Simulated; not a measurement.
Geometry (Å), basis aug-cc-pVDZ:
```xyz
2

O      0.00000     0.00000    -0.55281
O      0.00000     0.00000     0.55281
```

Output of a run of the program:

```
WARN dft: RAYON_NUM_THREADS=1 ignored (pool sized by the plan → 1); use --threads N
Functional definition: HF
integrals: 0.02 GiB planned
442 factors; integrals over basis functions are off by at most 1.1e-3 eV
mean field: 0.07 GiB planned
mean field evaluation 1: about -4059.2328 eV, gradient 1.0e1 eV
mean field evaluation 2: about -4059.2346 eV, gradient 1.0e1 eV
mean field evaluation 4: about -4059.6988 eV, gradient 6.6e-1 eV
mean field evaluation 8: about -4059.7018 eV, gradient 1.7e-4 eV
mean field evaluation 16: about -4059.7018 eV, gradient 9.4e-6 eV
mean field evaluation 32: about -4059.7018 eV, gradient 3.3e-2 eV
mean field evaluation 64: about -4059.7018 eV, gradient 2.0e-6 eV
mean field evaluation 96: about -4059.8792 eV, gradient 1.4e-1 eV
mean field evaluation 128: about -4059.6993 eV, gradient 6.0e-2 eV
mean field -4059.88017239 eV, -149.1978444499 hartree, gradient 2.2e-6 eV, S^2 1.072426; 6 other end points of the search recorded, 0 dependent functions left out
determinant -4059.88017239 eV, -149.1978444499 hartree, with singles and doubles -4069.90888581 eV, -149.5663928704 hartree
determinant -4059.70177790 eV, -149.1912885731 hartree, with singles and doubles -4069.92038813 eV, -149.5668155727 hartree
determinant -4059.88017239 eV, -149.1978444499 hartree, with singles and doubles -4069.91941672 eV, -149.5667798741 hartree
determinant -4059.70177790 eV, -149.1912885731 hartree, with singles and doubles -4069.92202543 eV, -149.5668757422 hartree
2 core orbitals not correlated
reference -4059.70177790 eV, -149.1912885731 hartree; 6, 5 occupied and 38, 39 virtual orbitals, 442 factors
densities: 0.15 GiB planned
second order -10.36825293 eV of doubles, -0.00000000 eV of singles
coupled cluster: 0.13 GiB planned
cycle   1  -10.22025412 eV  change   -6.6e-6 eV  update   1.4e-6
cycle   2  -10.22025355 eV  change    5.7e-7 eV  update   7.5e-7
coupled cluster: 0.13 GiB planned
perturbative correction -0.38669743 eV, -0.0142108684 hartree
the calculation of the forces begins
Total energy: -4070.30872888 eV, -149.5810868320 hartree
Atom 0 at    -0.000000    -0.000000    -0.552807 Å, force    -0.000000     0.000000    -2.964157 eV/Å
Atom 1 at     0.000000     0.000000     0.552807 Å, force     0.000000    -0.000000     2.964157 eV/Å
Dipole moment:     0.000000    -0.000000     0.000000 e Å
```

### Question
Write an input that produces this run.

### Answer
This is not unique; one that fits is 
Input:
```yaml
crystal:
  periodic: [false, false, false]
  atoms:
    - {symbol: O, position_ang: [-0.00000000, -0.00000000, -0.55280743]}
    - {symbol: O, position_ang: [0.00000000, 0.00000000, 0.55280743]}
basis:
  gaussian:
    orbitals: aug-cc-pVDZ
total_charge: 1
magnetization: {spin_polarized: true, initial_magnetization: 1}
correlation: {method: ccsd_t, electrons: outside_noble_gas}
output: {forces: true}
```
